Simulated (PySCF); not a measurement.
Species: C5H12N (doublet state).
Cartesian coordinates in Å at the GFN2-xTB level; atoms count from 1:
```
atom  x, y, z in Å
C1     2.5216   -0.3127    0.2127
N2     1.6379   -0.1339   -0.8643
C3     0.3820   -0.7465   -0.7738
C4    -0.6667    0.2022   -0.1144
C5    -1.9953   -0.5261    0.0428
C6    -0.8266    1.4665   -0.9479
H7     3.5040   -0.5901   -0.1864
H8     2.2020   -1.0599    0.9556
H9     2.6712    0.6522    0.7168
H10    0.0324   -0.9583   -1.7897
H11    0.3982   -1.6783   -0.1804
H12   -0.2822    0.4708    0.8757
H13   -1.8861   -1.4140    0.6622
H14   -2.3812   -0.8288   -0.9284
H15   -2.7245    0.1311    0.5124
H16   -1.4852    2.1717   -0.4448
H17   -1.2521    1.2272   -1.9198
H18    0.1419    1.9333   -1.1046
```

The hyperfine couplings belong to this conformer and change with its torsions.

Identity: `C[N]CC(C)C` [radical].

Method used: PySCF, UKS B3LYP, pcH-1 on C H N, non-relativistic, mean-field spin-orbit, GIAO. Isolated species at its GFN2-xTB geometry (one conformer only). The geometry wasn't refined by DFT: couplings that depend on bond lengths, twists or pyramidal angles can differ widely from those at the functional's own minimum. Stability of the SCF solution: not tested.

Principal values of hyperfine tensors in MHz (contact and dipolar terms together), for some of the nuclei:

| atom | isotope | A1 | A2 | A3 |
| --- | --- | --- | --- | --- |
| H9 | 1H | 144.95 | 148.00 | 161.62 |
| H7 | 1H | 111.22 | 112.86 | 128.53 |
| C4 | 13C | 65.81 | 66.28 | 92.96 |
| H10 | 1H | 42.57 | 42.80 | 59.16 |
| N2 | 14N | -6.68 | -6.26 | 118.73 |
| H11 | 1H | 29.96 | 30.21 | 44.72 |
| C3 | 13C | -38.51 | -35.41 | -29.94 |
| H15 | 1H | 6.04 | 7.13 | 9.81 |

Problem. Give the isotropic coupling of each nucleus in MHz and in mT (g = 2.0045), and the anisotropic part.

Solution. a_iso = (A1 + A2 + A3)/3, Ti = Ai − a_iso; 1 mT corresponds to 28.056 MHz.

| atom | a_iso (MHz) | a_iso (mT) | T1 | T2 | T3 |
| --- | --- | --- | --- | --- | --- |
| H9 | 151.52 | 5.401 | -6.57 | -3.52 | 10.09 |
| H7 | 117.54 | 4.189 | -6.31 | -4.68 | 10.99 |
| C4 | 75.02 | 2.674 | -9.21 | -8.73 | 17.94 |
| H10 | 48.18 | 1.717 | -5.60 | -5.38 | 10.99 |
| N2 | 35.26 | 1.257 | -41.94 | -41.52 | 83.46 |
| H11 | 34.96 | 1.246 | -5.01 | -4.75 | 9.75 |
| C3 | -34.62 | -1.234 | -3.89 | -0.79 | 4.68 |
| H15 | 7.66 | 0.273 | -1.62 | -0.53 | 2.15 |

Problem. What spin density at the nucleus of N2 lies behind its contact coupling (g_N = 0.40376)?

Solution. a_FC = 800.24 MHz bohr³ × g_N × ρ(0)/(2S). With a_FC = 35.26 MHz and 2S = 1, ρ(0) = 0.1091 bohr⁻³.

Problem. C1 (13C, g_N = 1.40482) isn't in the table. Its spin density at the nucleus is -0.03146 bohr⁻³. What is its contact coupling?

Solution. By the same relation, a_FC = -35.4 MHz. Its full tensor has the principal values -39.61, -35.32, -31.17 MHz.

Problem. Name the largest traceless tensor T of the table and describe it.

Solution. N2: -41.9, -41.5, 83.5 MHz, axial, in the ratio −1:−1:+2, the form that spin in one p orbital centred on that nucleus gives.

Problem. What first-order splitting does C4 cause when the field lies along A1, A2 or A3 of its tensor (g taken as isotropic, no quadrupole term)?

Solution. 2 lines (I = 1/2), spaced by |A_i|/(g × 13.996): 2.35, 2.36, 3.31 mT along the axes of A1, A2 and A3.

Time and hardware: the PySCF run behind this (18 atoms in its input) took 60 s on one thread of Arm Neoverse V1, with a peak memory of 0.98 GiB. The host was shared with other jobs, which can slow a run.
